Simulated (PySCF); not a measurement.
Species: C5H7N.
SMILES with atom numbers: `[CH3:1][n:2]1[cH:3][cH:4][cH:5][cH:6]1`

Cartesian coordinates in Å at the GFN2-xTB level; atoms count from 1:
```
atom  x, y, z in Å
C1     1.846    0.017    0.241
N2     0.422    0.005    0.077
C3    -0.360   -1.104    0.023
C4    -1.656   -0.718   -0.188
C5    -1.657    0.687   -0.271
C6    -0.363    1.099   -0.107
H7     2.156    0.941    0.729
H8     2.357   -0.055   -0.725
H9     2.155   -0.827    0.859
H10    0.060   -2.084    0.143
H11   -2.507   -1.364   -0.269
H12   -2.511    1.317   -0.428
H13    0.054    2.088   -0.103
```

NICS is the negative of the GIAO shielding at a point without a nucleus: at the ring centre (0) and 1 Å above and below it (1); zz is the component along the ring normal. Level: GIAO PBE0/pcSseg-1 (PySCF, non-relativistic, gas phase) on the GFN2-xTB geometry, one conformer.

Ring bond lengths (Å), with Mayer bond orders in brackets: N2–C3 1.358 (1.14), C3–C4 1.368 (1.51), C4–C5 1.407 (1.37), C5–C6 1.368 (1.51), C6–N2 1.358 (1.14).

Problem. Give the NICS values of each ring in ppm.

Solution. 
```json
{"ring": "N2–C3–C4–C5–C6", "type": "5-membered ring with N; formal bonds all aromatic", "NICS(0)": "-13.9", "NICS(1), two faces": "-11.1 / -11.0", "NICS(1)zz, two faces": "-30.1 / -29.4", "rms pucker (Å)": "0.00", "centre to ring atoms, mean (Å)": "1.17"}
```

Problem. What do they say, and how far can they be read as aromaticity?

Solution. 
- N2–C3–C4–C5–C6: mean NICS(1)zz -29.8 ppm, shielded. For a flat ring without four-coordinate atoms the NICS criterion counts such a value as aromatic.

Problem. How equal are the bonds by HOMA? HOMA = 1 − mean of α(R − Ropt)² over the ring bonds, with Krygowski's 1993 parameters (CC: Ropt 1.388 Å, α 257.7 Å⁻²; CN: Ropt 1.334 Å, α 93.52 Å⁻²).

Solution. 
- N2–C3–C4–C5–C6: HOMA 0.92; the largest term is that of C3–C4, α(R − Ropt)² = 0.10. The geometric and the magnetic index point the same way.

Problem. Give the inner angles of the rings and the Hirshfeld charges of the ring atoms.

Solution. 
- N2–C3–C4–C5–C6: N2 108.7° (-0.005 e), C3 108.7° (-0.044 e), C4 107.0° (-0.105 e), C5 107.0° (-0.105 e), C6 108.7° (-0.043 e); sum 540.0° against 540° for a flat convex ring.

Problem. What are the shieldings of the ring atoms and their hydrogens in the same run (means over atoms taken as equivalent)?

Solution. 
| atoms | environment | σ isotropic (ppm) |
| --- | --- | --- |
| N2 | pyrrole-type nitrogen | 94.7 |
| C3 (×2) | aromatic CH next to a ring nitrogen | 63.2 |
| C4 (×2) | aromatic CH carbon | 72.5 |
| H10 (×2) | aromatic hydrogen | 25.18 |
| H11 (×2) | aromatic hydrogen | 25.37 |

Time: 12 s wall. Hardware: one thread, Arm Neoverse V1, on a shared host. This is the whole shielding run at PBE0/pcSseg-1, SCF included.
